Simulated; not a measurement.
# AlClHLi: molecular dynamics, part 2 of 2

Aim: follow the molecule's vibrations and see whether its bonds hold. The start is relaxed first. Runs: 150 steps of 0.25 fs at constant energy, with velocities drawn for 300 K; 150 steps of 0.5 fs under a Langevin thermostat at 500 K. SMILES of the start: [Li][AlH][Cl].

RKS B3LYP-D4/def2-SVPD.

**7. Run 2**

150 steps of 0.5 fs under a Langevin thermostat at 500 K, starting from the last frame of an earlier run, with new velocities.

input.yaml

```yaml
crystal:
  periodic: [false, false, false]
  atoms:
    - { symbol: Li, position_ang: [-2.55516, 0.124633, 0.182277] }
    - { symbol: Al, position_ang: [0.055746, 0.17818, -0.103493] }
    - { symbol: Cl, position_ang: [1.320835, -1.410472, 0.716903] }
    - { symbol: H, position_ang: [1.013776, 1.19415, -0.90678] }
basis:
  gaussian: { orbitals: def2-SVPD }
hamiltonian:
  xc: b3lyp
  dispersion: d4
md:
  timestep: 0.5
  n_steps: 150
  ensemble: nvt_langevin
  temperature: 500.0
  initial_velocities: maxwell_boltzmann
  seed: 62905
  friction: 0.01
scf:
  lower_state_search: "off"
```

Command:

```console
dft run input.yaml --threads 1 --pin off --max-ram 2048MiB --backend cpu --events-out ev --progress --plain --runs-dir out
```

The log of the run (excerpt; [...] marks lines left out):

```text
Warning: RAYON_NUM_THREADS=1 ignored (pool sized by the plan → 1); use --threads N
[...]
Functional definition: B3LYP
[...]
760 factors; integrals over basis functions are off by at most 3.4e-4 eV
[...]
mean field -19337.03061938 eV, -710.6227681519 hartree, gradient 1.9e-6 eV, S^2 0.000000; 0 other end points of the search recorded, 0 dependent functions left out
[...]
reference -19337.03087910 eV, -710.6227776965 hartree; 17, 17 occupied and 54, 54 virtual orbitals, 760 factors
md step     0: t =     0.00 fs  T =   375.0 K  F+E_penalty+E_count = -19337.13198207 eV  E_kin = 0.193890 eV  (13 SCF iters)
[...]
md step    19: t =     9.50 fs  T =   501.6 K  F+E_penalty+E_count = -19337.10587346 eV  E_kin = 0.259349 eV  (13 SCF iters, 3 dispersion substeps)
[...]
md step    38: t =    19.00 fs  T =   255.0 K  F+E_penalty+E_count = -19337.06722730 eV  E_kin = 0.131825 eV  (13 SCF iters, 3 dispersion substeps)
[...]
md step    57: t =    28.50 fs  T =   175.2 K  F+E_penalty+E_count = -19337.04993277 eV  E_kin = 0.090602 eV  (13 SCF iters, 3 dispersion substeps)
[...]
md step    74: t =    37.00 fs  T =   354.2 K  F+E_penalty+E_count = -19337.06856236 eV  E_kin = 0.183128 eV  (13 SCF iters, 3 dispersion substeps)
md step    75: t =    37.50 fs  T =   364.7 K  F+E_penalty+E_count = -19337.07209112 eV  E_kin = 0.188551 eV  (13 SCF iters, 3 dispersion substeps)
```

**8. The log goes on: dynamics from the last frame of an earlier run**

Output, continued (excerpt; [...] marks lines left out):

```text
md step    76: t =    38.00 fs  T =   336.3 K  F+E_penalty+E_count = -19337.07623047 eV  E_kin = 0.173895 eV  (13 SCF iters, 3 dispersion substeps)
[...]
md step    94: t =    47.00 fs  T =   434.6 K  F+E_penalty+E_count = -19337.09148967 eV  E_kin = 0.224681 eV  (20 SCF iters, 3 dispersion substeps)
[...]
md step   112: t =    56.00 fs  T =   425.3 K  F+E_penalty+E_count = -19337.08221423 eV  E_kin = 0.219916 eV  (20 SCF iters, 3 dispersion substeps)
[...]
md step   130: t =    65.00 fs  T =   401.6 K  F+E_penalty+E_count = -19337.07301547 eV  E_kin = 0.207642 eV  (19 SCF iters, 5 dispersion substeps)
[...]
md step   148: t =    74.00 fs  T =   421.8 K  F+E_penalty+E_count = -19337.02017431 eV  E_kin = 0.218069 eV  (20 SCF iters, 5 dispersion substeps)
[...]
md step   149: t =    74.50 fs  T =   408.9 K  F+E_penalty+E_count = -19337.02399991 eV  E_kin = 0.211432 eV  (20 SCF iters, 5 dispersion substeps)
[...]
md step   150: t =    75.00 fs  T =   378.6 K  F+E_penalty+E_count = -19337.02669944 eV  E_kin = 0.195734 eV  (20 SCF iters, 5 dispersion substeps)
Total energy: -19337.02696010 eV, -710.6226336762 hartree
Atom 0 at    -2.297594     0.497522     0.126780 Å, force    -0.579160    -0.040578     0.019101 eV/Å
Atom 1 at     0.154505     0.228383    -0.103987 Å, force     0.340019     0.298577     0.041514 eV/Å
Atom 2 at     1.086022    -1.370842     1.108292 Å, force     0.108106     0.165555    -0.197352 eV/Å
Atom 3 at     1.194185     1.312985    -0.759675 Å, force     0.131034    -0.423554     0.136736 eV/Å
Dipole moment:    -1.564829     0.430124    -0.125790 e Å
Checks for a lower state left out: stability, starts, cluster_reference, orbital_swaps, neighbouring_geometries, increment
```

Run time: 3 min. Hardware: 1 thread of Arm Neoverse V2, shared host; peak memory 0.11 GiB.

**9. Frames and traces**

The trajectory, every 6 steps (energies from step 0):

```
time (fs)  T (K)  potential energy change (meV/atom)
      0.0    375                                 0.0
      3.0    459                                 0.4
      6.0    460                                 2.9
      9.0    480                                 6.0
     12.0    461                                 9.8
     15.0    294                                14.6
     18.0    226                                16.1
     21.0    299                                17.4
     24.0    210                                21.4
     27.0    167                                21.9
     30.0    192                                18.9
     33.0    326                                18.4
     36.0    301                                17.4
     39.0    352                                11.8
     42.0    349                                 9.5
     45.0    349                                11.0
     48.0    532                                 9.9
     51.0    527                                17.0
     54.0    448                                18.4
     57.0    486                                10.4
     60.0    478                                14.0
     63.0    354                                17.1
     66.0    366                                16.2
     69.0    310                                27.8
     72.0    372                                31.9
     75.0    379                                26.3
```

time (fs), T (K) and a bar:
```
      0.0        375 ################
      3.5        459 #######################
      6.5        494 ##########################
     10.0        497 ##########################
     13.0        459 #######################
     16.5        277 #########
     19.5        237 ######
     23.0        208 ###
     26.0        164 
     29.5        185 ##
     32.5        298 ##########
     36.0        301 ###########
     39.0        352 ###############
     42.5        349 ##############
     45.5        404 ###################
     49.0        551 ##############################
     52.0        498 ##########################
     55.5        427 ####################
     58.5        500 ##########################
     62.0        341 ##############
     65.0        402 ##################
     68.5        291 ##########
     71.5        362 ###############
     75.0        379 #################
```

**10. Positions and forces**

Extended XYZ, with forces in eV/Å:

```xyz
4
time_fs=9.5 T=502 dE=0.0261
Li   -2.606    0.098    0.174    0.353    0.037    0.005
Al    0.123    0.225   -0.135   -0.507   -0.108   -0.069
Cl    1.274   -1.420    0.756    0.048   -0.014    0.052
H     1.139    1.093   -1.019    0.106    0.086    0.011
4
time_fs=19.0 T=255 dE=0.0648
Li   -2.629    0.083    0.177    0.493    0.071   -0.032
Al    0.175    0.265   -0.163   -0.355   -0.174   -0.073
Cl    1.237   -1.429    0.805   -0.044    0.176   -0.066
H     1.265    1.097   -1.040   -0.093   -0.074    0.171
4
time_fs=28.0 T=160 dE=0.0839
Li   -2.601    0.114    0.209    0.496    0.056   -0.049
Al    0.196    0.285   -0.176   -0.701   -0.593    0.373
Cl    1.212   -1.449    0.848   -0.115    0.445   -0.259
H     1.235    1.145   -1.011    0.320    0.092   -0.065
4
time_fs=37.5 T=365 dE=0.0599
Li   -2.560    0.200    0.213    0.419    0.032   -0.064
Al    0.186    0.288   -0.176    0.166   -0.170    0.053
Cl    1.175   -1.444    0.893   -0.202    0.419   -0.257
H     1.389    1.136   -0.947   -0.384   -0.282    0.268
4
time_fs=47.0 T=435 dE=0.0405
Li   -2.516    0.269    0.197    0.299    0.005   -0.084
Al    0.172    0.270   -0.170   -0.223   -0.400    0.437
Cl    1.132   -1.420    0.940   -0.213    0.091   -0.085
H     1.453    1.029   -0.701    0.138    0.304   -0.268
4
time_fs=56.0 T=425 dE=0.0498
Li   -2.408    0.348    0.179   -0.072   -0.015   -0.059
Al    0.157    0.243   -0.138    0.622    0.353    0.045
Cl    1.109   -1.381    0.988   -0.069   -0.316    0.145
H     1.513    1.066   -0.578   -0.481   -0.022   -0.131
4
time_fs=65.5 T=402 dE=0.0607
Li   -2.324    0.422    0.161   -0.437   -0.045   -0.028
Al    0.158    0.216   -0.117    0.008    0.435    0.013
Cl    1.093   -1.361    1.041    0.238   -0.306    0.129
H     1.278    1.257   -0.606    0.191   -0.084   -0.114
4
time_fs=75.0 T=379 dE=0.1053
Li   -2.298    0.497    0.127   -0.579   -0.041    0.019
Al    0.154    0.228   -0.104    0.340    0.299    0.042
Cl    1.086   -1.371    1.108    0.108    0.166   -0.197
H     1.194    1.313   -0.760    0.131   -0.424    0.137
```

Reading of run 2. The bonds all hold.

**11. Summary of results**

The summary covers parts 1 to 2.

```
                                 quantity                                    value
                  relaxation of the start                  6 moves, 0.248 eV lower
                            run 1: length                     150 steps of 0.25 fs
  run 1: temperature, first and last step                            300 and 258 K
          run 1: temperature, second half             mean 176 K, from 66 to 258 K
     run 1: potential energy, second half   +8 meV/atom from this run's first step
run 1: largest change of the total energy                            0.01 meV/atom
            run 1: bonds formed or broken                                        0
                            run 2: length                      150 steps of 0.5 fs
  run 2: temperature, first and last step                            375 and 379 K
          run 2: temperature, second half            mean 407 K, from 281 to 569 K
     run 2: potential energy, second half  +17 meV/atom from this run's first step
            run 2: bonds formed or broken                                        0
```

In words: Mean temperatures of the second halves: 176 K, 407 K. No bond formed or broke in any run. Averages from a run of 75 fs with 4 atoms are rough. The nuclei move classically, without zero-point motion, which matters most for hydrogen.
